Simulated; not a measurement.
The B1–F2 bond of BF is stretched (multiplicity 1).


Frozen-core correlation.

Run with an electronic-structure code (Gaussian basis) for Hartree–Fock, density functionals and correlated methods.

FIC-MRCISD+Q on CASSCF(10,8)/cc-pVTZ, total energies (hartree):

```csv
R (Å),CASSCF,MRCISD,weight c² of the reference
1.265,-124.259900,-124.484112,0.94508
2.214,-124.081357,-124.308516,0.93045
5.060,-123.971945,-124.200923,0.92859
```

**Question.** Add the Davidson correction (E_MRCISD − E_CASSCF)(1 − c²)/c² and give the energies above the first point at the three levels.

**Answer.** 
Corrections (hartree): -0.013029, -0.016981, -0.017609. Above the first point (kcal/mol):
- R = 2.214 Å: CASSCF 112.0, MRCISD 110.2, with the correction 107.7
- R = 5.060 Å: CASSCF 180.7, MRCISD 177.7, with the correction 174.8

The program is a code for electronic structure.
